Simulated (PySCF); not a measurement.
CS, SMILES [C-]#[S+]. Atoms are numbered in the order given.

```xyz
2

C      0.0000     0.0000    -1.1122
S      0.0000     0.0000     0.4171
```
Charge 0, spin multiplicity 1.

Geometry optimised at PBE0-D3(BJ)/def2-TZVPD.

Method: r2SCAN/def2-TZVPD in PySCF.

Mulliken values depend strongly on the basis, most of all with diffuse functions as here. Atomic charges (e):

| atom | Mulliken | meta-Löwdin | IAO |
|---|---|---|---|
| C1 | 0.07 | -0.25 | -0.29 |
| S2 | -0.07 | 0.25 | 0.29 |
